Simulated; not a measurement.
# C3H6OS: geometry optimisation

The task: find the minimum of C3H6OS nearest to the start.

Method: RKS r2SCAN0-D4/def2-SVPD; program: unnamed code.

## (1) Starting geometry

SMILES `CCSC=O`, 11 atoms, charge 0, spin multiplicity 1.

Atoms are counted from 1 here; the program's logs count them from 0.

Bond lengths: C1–C2 1.525 Å, C1–H6 1.108 Å, C1–H7 1.106 Å, C1–H8 1.105 Å, C2–S3 1.833 Å, C2–H9 1.107 Å, C2–H10 1.107 Å, S3–C4 1.779 Å, C4–O5 1.216 Å, C4–H11 1.122 Å. Angles: C2–C1–H6 109.6°, C2–C1–H7 111.6°, C2–C1–H8 110.9°, H6–C1–H7 108.1°, H6–C1–H8 107.9°, H7–C1–H8 108.6°, C1–C2–S3 113.4°, C1–C2–H9 112.1°, C1–C2–H10 111.3°, S3–C2–H9 105.0°, S3–C2–H10 106.3°, H9–C2–H10 108.4°, C2–S3–C4 99.8°, S3–C4–O5 125.9°, S3–C4–H11 110.5°, O5–C4–H11 123.6°.

As a file:

```xyz
11

C     0.09433   -0.20268    1.45463
C     0.51448    0.69951    0.29973
S     1.04134   -0.22670   -1.19128
C    -0.54529   -0.51345   -1.94421
O    -1.61734   -0.13669   -1.51185
H    -0.19016    0.41897    2.32713
H     0.91504   -0.87598    1.76493
H    -0.78073   -0.81740    1.17611
H     1.38026    1.33636    0.56279
H    -0.31756    1.35609   -0.02104
H    -0.42908   -1.09484   -2.89624
```

## (2) Relaxation

File input.yaml:

```yaml
crystal:
  periodic: [false, false, false]
  atoms:
    - { symbol: C, position_ang: [0.094334, -0.202682, 1.454634] }
    - { symbol: C, position_ang: [0.514483, 0.699505, 0.299725] }
    - { symbol: S, position_ang: [1.041336, -0.226696, -1.191279] }
    - { symbol: C, position_ang: [-0.545289, -0.513447, -1.944212] }
    - { symbol: O, position_ang: [-1.617343, -0.136685, -1.511854] }
    - { symbol: H, position_ang: [-0.19016, 0.41897, 2.327134] }
    - { symbol: H, position_ang: [0.915045, -0.875976, 1.764925] }
    - { symbol: H, position_ang: [-0.780728, -0.817399, 1.176111] }
    - { symbol: H, position_ang: [1.380261, 1.336358, 0.562792] }
    - { symbol: H, position_ang: [-0.317558, 1.356091, -0.021036] }
    - { symbol: H, position_ang: [-0.429081, -1.09484, -2.89624] }
basis:
  gaussian: { orbitals: def2-SVPD }
hamiltonian:
  xc: { name: r2SCAN0 }
  dispersion: d4
output:
  forces: true
relax:
  f_tol: 0.003
  max_steps: 120
```

Command:

```
$ dft run input.yaml --threads 1 --pin off --max-ram 2560MiB --backend cpu --events-out ev --progress --plain --runs-dir out
```

Output, shortened:

```text
Warning: RAYON_NUM_THREADS=1 ignored (pool sized by the plan → 1); use --threads N
[...]
Functional definition: r2SCAN0
[...]
1351 factors; their error is unknown
[...]
mean field -16079.85748909 eV, -590.9238634052 hartree, gradient 6.6e-6 eV, S^2 0.000000; 0 other end points of the search recorded, 0 dependent functions left out
[...]
reference -16079.85750404 eV, -590.9238639547 hartree; 24, 24 occupied and 134, 134 virtual orbitals, 1351 factors
relax step   1: F+E_penalty+E_count = -16079.92321219 eV  Δ(F+E_penalty+E_count) = +0.000e0 eV  max|allowed force component| = 1.593e0 eV/Å  Δτ_max = 0.0000 Å  (30 SCF iters, accepted)
[...]
relax step   3: F+E_penalty+E_count = -16079.96759752 eV  Δ(F+E_penalty+E_count) = +7.096e-5 eV  max|allowed force component| = 2.915e-1 eV/Å  Δτ_max = 0.0351 Å  (32 SCF iters, rejected (line search))
[...]
relax step   5: F+E_penalty+E_count = -16079.97128574 eV  Δ(F+E_penalty+E_count) = -9.744e-4 eV  max|allowed force component| = 6.954e-2 eV/Å  Δτ_max = 0.0409 Å  (32 SCF iters, accepted)
[...]
relax step   7: F+E_penalty+E_count = -16079.97180476 eV  Δ(F+E_penalty+E_count) = -4.460e-5 eV  max|allowed force component| = 4.167e-3 eV/Å  Δτ_max = 0.0048 Å  (34 SCF iters, accepted)
[...]
relax step   8: F+E_penalty+E_count = -16079.97180679 eV  Δ(F+E_penalty+E_count) = -2.022e-6 eV  max|allowed force component| = 3.737e-3 eV/Å  Δτ_max = 0.0022 Å  (25 SCF iters, accepted)
[...]
relax step   9: F+E_penalty+E_count = -16079.97180763 eV  Δ(F+E_penalty+E_count) = -8.491e-7 eV  max|allowed force component| = 1.822e-3 eV/Å  Δτ_max = 0.0014 Å  (25 SCF iters, accepted)
1351 factors; their error is unknown
mean field -16079.90555817 eV, -590.9256299115 hartree, gradient 9.5e-6 eV, S^2 0.000000; 1 other end points of the search recorded, 0 dependent functions left out
[...]
reference -16079.90557305 eV, -590.9256304581 hartree; 24, 24 occupied and 134, 134 virtual orbitals, 1351 factors
Total energy: -16079.97182251 eV, -590.9280650808 hartree
Atom 0 at     0.078932    -0.200541     1.416002 Å, force     0.000560     0.000382     0.000902 eV/Å
Atom 1 at     0.520679     0.713147     0.293368 Å, force    -0.001822    -0.000581    -0.000460 eV/Å
Atom 2 at     1.038950    -0.184032    -1.195210 Å, force     0.000927    -0.001372    -0.001220 eV/Å
Atom 3 at    -0.535089    -0.525601    -1.896361 Å, force     0.000262     0.000659    -0.000037 eV/Å
Atom 4 at    -1.588390    -0.188569    -1.437630 Å, force    -0.000518     0.000019     0.000412 eV/Å
Atom 5 at    -0.205085     0.395540     2.290291 Å, force     0.000095    -0.000256     0.000149 eV/Å
Atom 6 at     0.881030    -0.882789     1.712279 Å, force     0.000168    -0.000451     0.000297 eV/Å
Atom 7 at    -0.788358    -0.792510     1.113395 Å, force     0.000512     0.000521    -0.000604 eV/Å
Atom 8 at     1.386004     1.319833     0.577279 Å, force    -0.000272     0.000165     0.000790 eV/Å
Atom 9 at    -0.285252     1.387234    -0.012811 Å, force    -0.000127     0.000645    -0.000785 eV/Å
Atom 10 at    -0.438121    -1.098513    -2.839903 Å, force     0.000214     0.000270     0.000557 eV/Å
Dipole moment:     0.304221     0.034162     0.152234 e Å
```

Wall time 1.8 min (1 thread of Arm Neoverse V2, shared host); peak memory 0.39 GiB.

Energy and force along the way:

```
step  energy from step 1 (eV)  largest force component (eV/Å)
   1                   0.0000                          1.5927
   2                  -0.0445                          0.2573
   3                  -0.0444                          0.2915
   4                  -0.0471                          0.2228
   5                  -0.0481                          0.0695
   6                  -0.0485                          0.0283
   7                  -0.0486                          0.0042
   8                  -0.0486                          0.0037
   9                  -0.0486                          0.0018
```

Bonds that changed most:

```csv
bond,before (Å),after (Å),change (Å)
S3–C4,1.779,1.757,-0.023
C2–S3,1.833,1.814,-0.019
C4–O5,1.216,1.197,-0.019
C4–H11,1.122,1.108,-0.013
C2–H10,1.107,1.094,-0.013
C1–H6,1.108,1.096,-0.013
C1–H8,1.105,1.093,-0.012
C2–H9,1.107,1.094,-0.012
```

## (3) Results

| quantity | value |
| --- | --- |
| energy gained | 0.0486 eV |
| root mean square move | 0.054 Å |
| dipole moment | 1.64 D |

In words: Bond lengths: C1–C2 1.513 Å, C1–H6 1.096 Å, C1–H7 1.094 Å, C1–H8 1.093 Å, C2–S3 1.814 Å, C2–H9 1.094 Å, C2–H10 1.094 Å, S3–C4 1.757 Å, C4–O5 1.197 Å, C4–H11 1.108 Å. Angles: C2–C1–H6 109.8°, C2–C1–H7 111.3°, C2–C1–H8 110.7°, H6–C1–H7 108.3°, H6–C1–H8 108.1°, H7–C1–H8 108.6°, C1–C2–S3 113.2°, C1–C2–H9 111.9°, C1–C2–H10 111.4°, S3–C2–H9 105.1°, S3–C2–H10 106.6°, H9–C2–H10 108.3°, C2–S3–C4 99.7°, S3–C4–O5 125.5°, S3–C4–H11 111.2°, O5–C4–H11 123.3°. No frequencies were computed here.
